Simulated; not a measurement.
Input (HSE06/def2-TZVPD):

Input:
```yaml
crystal:
  periodic: [false, false, false]
  atoms:
    - {symbol: O, position_ang: [0.01545466, 0.72381182, -0.07020381]}
    - {symbol: O, position_ang: [-0.01124373, -0.72607760, -0.04190313]}
    - {symbol: H, position_ang: [0.80569804, 0.89668240, 0.46138431]}
    - {symbol: H, position_ang: [-0.83938551, -0.87855617, 0.43547118]}
basis:
  gaussian:
    orbitals: def2-TZVPD
hamiltonian:
  xc: {name: HSE06}
output: {forces: true}
```

Output:

```
Functional definition: HSE06
integrals: 0.02 GiB planned
470 factors; their error is unknown
integrals: 0.05 GiB planned
67 factors; integrals over basis functions are off by at most 1.7e-6 eV
mean field: 0.23 GiB planned
mean field evaluation 1: about -4118.8053 eV, gradient 3.8e1 eV
mean field evaluation 2: about -4116.8595 eV, gradient 5.1e1 eV
mean field evaluation 4: about -4121.1831 eV, gradient 4.4e-1 eV
mean field evaluation 8: about -4121.1892 eV, gradient 4.3e-3 eV
mean field -4121.18919417 eV, -151.4509094433 hartree, gradient 1.9e-5 eV, S^2 0.000000; 0 other end points of the search recorded, 0 dependent functions left out
the calculation of the forces begins
reference -4121.18924344 eV, -151.4509112539 hartree; 9, 9 occupied and 89, 89 virtual orbitals, 470 factors
Total energy: -4121.18924344 eV, -151.4509112539 hartree
Atom 0 at     0.015455     0.723812    -0.070204 Å, force     0.072957    -0.659428     0.065647 eV/Å
Atom 1 at    -0.011244    -0.726078    -0.041903 Å, force    -0.076675     0.661429     0.033331 eV/Å
Atom 2 at     0.805698     0.896682     0.461384 Å, force    -0.112772    -0.048045    -0.052844 eV/Å
Atom 3 at    -0.839386    -0.878556     0.435471 Å, force     0.116490     0.046045    -0.046134 eV/Å
Dipole moment:    -0.013099     0.007048     0.348731 e Å
```
